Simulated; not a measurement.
Pulling on the P1–H2 bond in PH (multiplicity 3 held). Energies count from the point at 1.429 Å.


Restricted levels (R-, RO-) in cc, def2 and unpolarised 6-31G sets keep to the state of the molecule at rest. Unrestricted levels (U-) break spin symmetry where that is lower. Full CI gives the lowest state of the spin. Curves can end on different states.

Cores are frozen in the correlated methods.

Codes used: the program.

The comparison value is 273.3 kJ/mol (FCI/cc-pV(D+d)Z). Full CI is exact for the correlated electrons in its own basis alone.

Q: Order these levels by the size of their error in the energy at R = 5.714 Å, against full CI in the same basis, smallest first: U-CCSD/cc-pV(D+d)Z, RO-HF/cc-pV(D+d)Z, U-MP2/cc-pV(D+d)Z, RO-SCS-MP2/cc-pV(D+d)Z, U-SCS-MP2/cc-pV(D+d)Z. Give each level's value less the comparison value.

A: U-CCSD/cc-pV(D+d)Z (-3.3 kJ/mol), U-SCS-MP2/cc-pV(D+d)Z (-6.7 kJ/mol), U-MP2/cc-pV(D+d)Z (-16.5 kJ/mol), RO-SCS-MP2/cc-pV(D+d)Z (-46.0 kJ/mol), RO-HF/cc-pV(D+d)Z (490.7 kJ/mol)

Doubts at one or more of the structures used: a spin-contaminated determinant (U-CCSD/cc-pV(D+d)Z, U-MP2/cc-pV(D+d)Z, U-SCS-MP2/cc-pV(D+d)Z); a restricted determinant that unrestricted orbitals would lower (RO-HF/cc-pV(D+d)Z, RO-SCS-MP2/cc-pV(D+d)Z).
